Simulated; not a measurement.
Spectroscopic constants of P2, closed-shell singlet (the spin of the measured ground state).

```csv
level,bond energy D_e (eV),minus measured
SVWN5/def2-TZVPP,6.209,1.127
PBE/def2-TZVPP,5.275,0.194
B97M-V/def2-TZVPP,5.342,0.260
B3LYP/def2-TZVPP,5.019,-0.063
PBE0/def2-TZVPP,4.832,-0.250
BHLYP/def2-TZVPP,4.490,-0.591
CAM-B3LYP/def2-TZVPP,4.825,-0.257
wB97X-V/def2-TZVPP,5.119,0.038
wB97M-V/def2-TZVPP,5.185,0.103
B2PLYP/def2-TZVPP,4.989,-0.093
CCSD/aug-cc-pV(T+d)Z,4.246,-0.836
CCSD/def2-TZVPP,4.189,-0.893
CCSD/aug-cc-pV(Q+d)Z,4.473,-0.609
CCSD/def2-QZVPP,4.438,-0.644
CCSD(T)/aug-cc-pV(T+d)Z,4.640,-0.441
CCSD(T)/def2-TZVPP,4.574,-0.508
CCSD(T)/aug-cc-pV(Q+d)Z,4.874,-0.208
CCSD(T)/def2-QZVPP,4.838,-0.244
"CCSD(T)/CBS(aug-cc-pV(T+d)Z, aug-cc-pV(Q+d)Z)",5.035,-0.047
"CCSD(T)/CBS(def2-TZVPP, def2-QZVPP)",5.014,-0.068
```

Measured: 5.082 eV (measured D0 [from 0 K enthalpies of formation in NIST CCCBDB] plus the zero-point energy at CCSD(T)/CBS(aug-cc-pV(T+d)Z, aug-cc-pV(Q+d)Z); spin–orbit terms not removed).

The rows run from 4.189 (CCSD/def2-TZVPP) to 6.209 eV (SVWN5/def2-TZVPP). From def2-TZVPP to def2-QZVPP CCSD(T) changes by 0.264. The 10 functionals in def2-TZVPP without D3 or D4 span 1.718, from BHLYP to SVWN5.

D_e counts from the fitted minimum to each atom's lowest state at the same level, without counterpoise. The singlet is restricted.

Frozen-core correlation. CBS(a, b) extrapolates the correlation energy as X⁻³ and adds the Hartree–Fock energy of set b.

Doubts at one or more of the structures used: a restricted determinant that unrestricted orbitals would lower (CCSD/aug-cc-pV(T+d)Z, CCSD/def2-TZVPP, CCSD/aug-cc-pV(Q+d)Z, CCSD/def2-QZVPP, CCSD(T)/aug-cc-pV(T+d)Z, CCSD(T)/def2-TZVPP, CCSD(T)/aug-cc-pV(Q+d)Z, CCSD(T)/def2-QZVPP, CCSD(T)/CBS(aug-cc-pV(T+d)Z, aug-cc-pV(Q+d)Z), CCSD(T)/CBS(def2-TZVPP, def2-QZVPP)).

Programs: an electronic-structure code.
